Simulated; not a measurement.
## Structure relaxation of Ta₃Bi

Computed with an electronic-structure code, DFT PBE, scalar-relativistic, plane waves, PAW. Cutoff 420 eV, Γ-centred k mesh, Gaussian smearing, no spin polarisation in the final step.

Ta₃Bi was placed on the Li3N structure type (P6/mmm, No. 191), with Bi in place of N, Ta in place of Li, at a guessed volume.

```
CELL_PARAMETERS angstrom
4.52291 0.00000 0.00000
-2.26146 3.91696 0.00000
0.00000 0.00000 4.77346
ATOMIC_POSITIONS crystal
Ta 0.00000 0.00000 0.50000
Ta 0.33333 0.66667 0.00000
Ta 0.66667 0.33333 0.00000
Bi 0.00000 0.00000 0.00000
```

Steps on the 6×6×4 mesh (4 atoms). 6 of 6 steps are shown, and the free energy counts from the last. Trial steps that were taken back and renewals of the plane-wave basis can be among the rows.

```
step  ΔF (meV/atom) V (Å³/atom) P (GPa)
   1          720.1        21.14    46.24
   2          178.5        23.93    18.09
   3           23.2        26.13     4.95
   4            4.2        27.44    -0.31
   5            4.0        27.35    -0.01
   6            0.0        27.35     0.09
```

A final relaxation ran on a 12×12×10 mesh. The relaxed crystal, P6/mmm (No. 191):

```cif
data_structure
_symmetry_space_group_name_H-M 'P6/mmm'
_symmetry_Int_Tables_number 191
_cell_length_a 4.8769
_cell_length_b 4.8769
_cell_length_c 5.3156
_cell_angle_alpha 90.000
_cell_angle_beta 90.000
_cell_angle_gamma 120.000
_cell_volume 109.49
loop_
_atom_site_label
_atom_site_type_symbol
_atom_site_symmetry_multiplicity
_atom_site_Wyckoff_symbol
_atom_site_fract_x
_atom_site_fract_y
_atom_site_fract_z
_atom_site_occupancy
Ta1 Ta 1 b 0.00000 0.00000 0.50000 1
Ta2 Ta 2 c 0.33333 0.66667 0.00000 1
Bi1 Bi 1 a 0.00000 0.00000 0.00000 1
```

| Quantity | Value |
| --- | --- |
| Volume per atom | 27.37 Å³ |
| Density | 11.40 g/cm³ |
| Energy over the elements | 2.09 eV/atom |
| Gap on the 12×12×10 mesh | 0 eV (a metal) |

The zero of energy is the elements' standard structures at the same level; no fitted shifts are applied.

The final run used a 12×12×10 mesh on its 4-atom cell and 0.10 eV smearing. The k mesh leaves about 4 meV/atom of noise in metals. Spin–orbit coupling is left out.

A structure relaxed within its symmetry needn't be a true minimum.

Cost: 3 runs of about 2.4 core-minutes in all, on Arm Neoverse V1 (shared hosts).